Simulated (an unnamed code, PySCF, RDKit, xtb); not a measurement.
Noncovalent pair: CH4 (SMILES C) (first 5 atoms) with CH4 (SMILES C); geometry from B3LYP-D3(BJ)/def2-TZVP.
(charge 0, multiplicity 1):
```csv
atom,x (Å),y (Å),z (Å)
C,0.0422,-0.1121,0.0652
H,-0.0644,-1.0933,0.5255
H,0.0789,-0.2194,-1.0181
H,-0.8074,0.5108,0.3411
H,0.9616,0.3540,0.4163
C,-0.0422,0.1121,3.7348
H,-0.2585,1.0755,3.2756
H,-0.7935,-0.6128,3.4249
H,0.9419,-0.2279,3.4157
H,-0.0587,0.2130,4.8192
```

```
level                                                     interaction energy (kcal/mol)  minus MP2/CBS(aug-cc-pVTZ, aug-cc-pVQZ) + ΔCCSD(T)/aug-cc-pVTZ
--------------------------------------------------------  -----------------------------  --------------------------------------------------------------
UFF                                                                               -0.84                                                           -0.31
GFN-FF                                                                            -0.47                                                            0.05
HF/3-21G (no counterpoise)                                                         0.21                                                            0.74
HF/6-31G* (no counterpoise)                                                        0.33                                                            0.86
HF/aug-cc-pVDZ                                                                     0.43                                                            0.95
HF/aug-cc-pVTZ                                                                     0.44                                                            0.96
SVWN5/def2-TZVPPD                                                                 -0.87                                                           -0.34
PBE/def2-TZVPPD                                                                   -0.06                                                            0.46
PBE-D3(BJ)/def2-TZVPPD                                                            -0.69                                                           -0.16
PBE-D4/def2-TZVPPD                                                                -0.65                                                           -0.12
BLYP/def2-TZVPPD                                                                   0.72                                                            1.24
BLYP-D3(BJ)/def2-TZVPPD                                                           -0.37                                                            0.16
BLYP-D4/def2-TZVPPD                                                               -0.30                                                            0.23
BP86/6-31G* (no counterpoise)                                                      0.64                                                            1.17
revPBE/def2-TZVPPD                                                                 0.54                                                            1.07
revPBE-D3(BJ)/def2-TZVPPD                                                         -0.62                                                           -0.09
revPBE-D4/def2-TZVPPD                                                             -0.54                                                           -0.02
r2SCAN/def2-TZVPPD                                                                -0.25                                                            0.28
r2SCAN-D4/def2-TZVPPD                                                             -0.48                                                            0.05
B3LYP/3-21G (no counterpoise)                                                      0.10                                                            0.63
B3LYP/6-31G* (no counterpoise)                                                     0.24                                                            0.77
B3LYP/6-311+G** (no counterpoise)                                                  0.43                                                            0.96
B3LYP-D3(BJ)/def2-TZVPPD                                                          -0.48                                                            0.04
B3LYP-D4/def2-TZVPPD                                                              -0.40                                                            0.12
BHLYP-D3(BJ)/def2-TZVPPD                                                          -0.52                                                            0.00
BHLYP-D4/def2-TZVPPD                                                              -0.46                                                            0.06
M06-2X/6-31G* (no counterpoise)                                                   -0.64                                                           -0.11
M06-2X/def2-TZVPPD                                                                -0.40                                                            0.13
CAM-B3LYP/def2-TZVPPD                                                              0.08                                                            0.61
CAM-B3LYP-D3(BJ)/def2-TZVPPD                                                      -0.49                                                            0.04
CAM-B3LYP-D4/def2-TZVPPD                                                          -0.48                                                            0.05
wB97M-V/def2-TZVPPD                                                               -0.43                                                            0.10
B2PLYP/def2-TZVPPD                                                                 0.08                                                            0.61
B2PLYP-D4/def2-TZVPPD                                                             -0.35                                                            0.17
MP2/6-31G*                                                                         0.13                                                            0.66
MP2/aug-cc-pVDZ                                                                   -0.37                                                            0.15
SCS-MP2/aug-cc-pVDZ                                                               -0.20                                                            0.33
CCSD/aug-cc-pVDZ                                                                  -0.31                                                            0.22
CCSD(T)/aug-cc-pVTZ                                                               -0.49                                                            0.03
MP2/CBS(aug-cc-pVTZ, aug-cc-pVQZ) + ΔCCSD(T)/aug-cc-pVTZ                          -0.53                                                            0.00
```

 The comparison column counts from a level with limits of its own.

The rows run from -0.87 (SVWN5/def2-TZVPPD) to 0.72 kcal/mol (BLYP/def2-TZVPPD). The dispersion term adds -0.63 in PBE-D3(BJ), -0.58 in PBE-D4, -1.09 in BLYP-D3(BJ). The 9 functionals in def2-TZVPPD without D3 or D4 span 1.58, from SVWN5 to BLYP.

Interaction energies are E(AB) − E(A) − E(B) at the monomers' geometry in the complex; basis-set methods are counterpoise corrected. Rows marked so take none. RDKit's UFF carries no charges.

Frozen-core correlation. CBS: X⁻³ extrapolation of the correlation energy, Hartree–Fock from the larger set. Rows in 3-21G, 6-311+G**, 6-31G* carry no dispersion term and start afresh at each structure (6-31G* with six Cartesian d functions). MP2/6-31G* freezes PySCF's default core.

Codes used: unnamed code (Gaussian orbitals); PySCF for 3-21G rows, 6-311+G** rows, 6-31G* rows, M06-2X, the dispersion terms; RDKit for the force fields; xtb for the GFN methods. Each number belongs to the level named beside it.

The unnamed code is a program for electronic structure.
